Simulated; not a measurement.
**C4H6O2: ranking of conformers, by script**

Aim: a ranking of conformers, for C4H6O2, run from a script. SMILES: C=CC(=O)OC.

Computed with the Python package of the program. Level of theory: PBE+D4/def2-SVP.

### 1 The structure

The script builds its own geometries from the SMILES C=CC(=O)OC.

No structure file is read: the coordinates are typed or built in the script.

### 2 Script

Contents of conformers_c4h6o2.py:

```python
"""Conformer energies of C4H6O2."""

import logging
import sys

import dft
from rdkit import Chem
from rdkit.Chem import AllChem

logging.basicConfig(stream=sys.stdout, format="%(levelname)s %(message)s")
log = logging.getLogger("calc")
log.setLevel(logging.INFO)

BASIS_SET = "def2-SVP"
XC = "pbe"
DISPERSION = "d4"

rd = Chem.AddHs(Chem.MolFromSmiles("C=CC(=O)OC"))
ids = list(AllChem.EmbedMultipleConfs(rd, numConfs=20, randomSeed=420, pruneRmsThresh=0.4))
field = [energy for _, energy in AllChem.MMFFOptimizeMoleculeConfs(rd)]
distinct = {round(e, 2): i for i, e in zip(ids, field)}
chosen = sorted(distinct.items())[:4]
found = []
for force_field, index in chosen:
    geometry = dft.Crystal.molecule()
    for atom, xyz in zip(rd.GetAtoms(), rd.GetConformer(index).GetPositions()):
        geometry = geometry.atom(atom.GetSymbol(), xyz.round(5).tolist())
    model = (
        geometry.calculation()
        .basis(gaussian=BASIS_SET)
        .functional(XC, dispersion=DISPERSION)
    )
    found.append(model.run().report["free_energy_ev"])
log.info("conformer   MMFF (kcal/mol)   this level (kJ/mol)")
for (force_field, index), e in zip(chosen, found):
    log.info(f"{index:9d} {force_field - chosen[0][0]:17.2f} {96.485332 * (e - min(found)):17.3f}")
```

### 3 What the engine is handed

The engine receives this input (first run):

```yaml
crystal:
  periodic: [false, false, false]
  atoms:
    - { symbol: C, position_ang: [2.47665, -0.0726, 0.54724] }
    - { symbol: C, position_ang: [1.25783, 0.46658, 0.67614] }
    - { symbol: C, position_ang: [0.06816, -0.20591, 0.11233] }
    - { symbol: O, position_ang: [0.07688, -1.26354, -0.4948] }
    - { symbol: O, position_ang: [-1.01594, 0.5598, 0.39158] }
    - { symbol: C, position_ang: [-2.24165, 0.01887, -0.1019] }
    - { symbol: H, position_ang: [2.62944, -1.01516, 0.02773] }
    - { symbol: H, position_ang: [3.34941, 0.42098, 0.96099] }
    - { symbol: H, position_ang: [1.10468, 1.40559, 1.19356] }
    - { symbol: H, position_ang: [-2.44345, -0.9547, 0.35588] }
    - { symbol: H, position_ang: [-3.04893, 0.70376, 0.17203] }
    - { symbol: H, position_ang: [-2.21308, -0.06366, -1.193] }
basis:
  gaussian:
    orbitals: def2-SVP
hamiltonian:
  xc: pbe
  dispersion: d4
```

### 4 Running it

Started as:

```
$ python conformers_c4h6o2.py
```

Output:

```text
INFO conformer   MMFF (kcal/mol)   this level (kJ/mol)
INFO         0              0.00             0.000
INFO         1              0.57             2.079
```

It took 6.7 s on 1 thread of Arm Neoverse V2, shared host; peak memory 0.27 GiB.

### 5 What changed from run to run

The engine's inputs for the other runs:

Run 2, against run 1:

```diff
@@ -4,12 +4,12 @@
-    - { symbol: C, position_ang: [2.47665, -0.0726, 0.54724] }
-    - { symbol: C, position_ang: [1.25783, 0.46658, 0.67614] }
-    - { symbol: C, position_ang: [0.06816, -0.20591, 0.11233] }
-    - { symbol: O, position_ang: [0.07688, -1.26354, -0.4948] }
-    - { symbol: O, position_ang: [-1.01594, 0.5598, 0.39158] }
-    - { symbol: C, position_ang: [-2.24165, 0.01887, -0.1019] }
-    - { symbol: H, position_ang: [2.62944, -1.01516, 0.02773] }
-    - { symbol: H, position_ang: [3.34941, 0.42098, 0.96099] }
-    - { symbol: H, position_ang: [1.10468, 1.40559, 1.19356] }
-    - { symbol: H, position_ang: [-2.44345, -0.9547, 0.35588] }
-    - { symbol: H, position_ang: [-3.04893, 0.70376, 0.17203] }
-    - { symbol: H, position_ang: [-2.21308, -0.06366, -1.193] }
+    - { symbol: C, position_ang: [-2.07481, 0.71818, 0.25253] }
+    - { symbol: C, position_ang: [-1.49709, -0.25652, -0.46223] }
+    - { symbol: C, position_ang: [-0.04951, -0.55972, -0.47746] }
+    - { symbol: O, position_ang: [0.41546, -1.46543, -1.15336] }
+    - { symbol: O, position_ang: [0.64721, 0.27571, 0.32989] }
+    - { symbol: C, position_ang: [2.05184, 0.02205, 0.34876] }
+    - { symbol: H, position_ang: [-3.14795, 0.87263, 0.20543] }
+    - { symbol: H, position_ang: [-1.50414, 1.38085, 0.89586] }
+    - { symbol: H, position_ang: [-2.09339, -0.9036, -1.09682] }
+    - { symbol: H, position_ang: [2.25505, -0.98527, 0.72576] }
+    - { symbol: H, position_ang: [2.47974, 0.15655, -0.64969] }
+    - { symbol: H, position_ang: [2.5176, 0.74458, 1.02465] }
```

### 6 What each run gave

From the records of these 2 runs:

```tsv
run	energy from run 1 (eV)	SCF cycles	CPU time (s)
1	0.0000	20	3.1
2	0.0215	20	3.1
```

### 7 Summary of results

| quantity | value |
| --- | --- |
| runs compared | 2 |
| lowest | run 1 |
| next above it by | 0.022 eV |

The structures are force-field minima, not relaxed at this level. Of those tried, run 1 is lowest; run 2 lies 0.022 eV above it. The conformers keep their force-field geometries.
